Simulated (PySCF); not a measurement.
# `[H]/P=C(/C)CC`, C4H9P

Geometry:
| atom | x (Å) | y (Å) | z (Å) |
| --- | --- | --- | --- |
| C1 | -1.290 | -1.124 | -0.308 |
| C2 | -0.797 | 0.138 | 0.390 |
| C3 | 0.528 | 0.676 | -0.083 |
| C4 | 1.254 | -0.040 | -1.174 |
| P5 | 1.230 | 2.061 | 0.572 |
| H6 | -2.261 | -1.404 | 0.094 |
| H7 | -0.607 | -1.955 | -0.149 |
| H8 | -1.402 | -0.965 | -1.377 |
| H9 | -1.552 | 0.923 | 0.270 |
| H10 | -0.727 | -0.059 | 1.466 |
| H11 | 0.661 | -0.050 | -2.090 |
| H12 | 1.448 | -1.076 | -0.896 |
| H13 | 2.204 | 0.449 | -1.382 |
| H14 | 0.209 | 2.333 | 1.498 |

Method used: GIAO B3LYP/pcSseg-1 magnetisability, rotational g tensor and spin-rotation constants, non-relativistic, gas phase in PySCF. Geometry: GFN2-xTB, dihedral held. The dihedral C1–C2–C3–C4 is held at 0°.

**Question.** Give the nuclear spin-rotation constants along the inertial axes (H = +C I·J) beside the isotropic shieldings.

**Answer.** Rotational constants 7.3014, 2.4016, 1.8698 GHz. A star marks the isotopologue with that one atom substituted, in its own axes.
| atom | isotope | Caa (kHz) | Cbb (kHz) | Ccc (kHz) | mean (kHz) | σ (ppm) |
| --- | --- | --- | --- | --- | --- | --- |
| P5 | 31P | 13.962 | 7.293 | 2.635 | 7.964 | 102.5 |
| H6 | 1H | -0.360 | -0.096 | -0.213 | -0.223 | 30.8 |
| H7 | 1H | -0.730 | -0.184 | -0.043 | -0.319 | 30.6 |
| H8 | 1H | -0.734 | -0.170 | -0.053 | -0.319 | 30.6 |
| H9 | 1H | -0.800 | -0.099 | -0.018 | -0.306 | 28.4 |
| H10 | 1H | -0.799 | -0.098 | -0.019 | -0.306 | 28.4 |
| H11 | 1H | -0.533 | -0.217 | -0.034 | -0.261 | 29.4 |
| H12 | 1H | -0.472 | -0.220 | -0.047 | -0.247 | 29.4 |
| H13 | 1H | -0.106 | -0.094 | -0.220 | -0.140 | 29.0 |
| H14 | 1H | -0.661 | 0.206 | -0.204 | -0.220 | 25.8 |
| C1 | 13C* | 1.021 | 0.330 | 0.274 | 0.541 | 168.3 |
| C2 | 13C* | 1.209 | 0.454 | 0.365 | 0.676 | 141.2 |
| C3 | 13C* | 3.602 | 2.002 | 0.258 | 1.954 | -57.5 |
| C4 | 13C* | 1.328 | 0.370 | 0.290 | 0.662 | 153.3 |

For the geometry as given, no vibrational averaging.

Cost: the PySCF run behind this (14 atoms in its input) took 12 s (wall time) on one thread of Intel Xeon 6975P-C, with a peak memory of 0.72 GiB. The host was shared with other jobs.
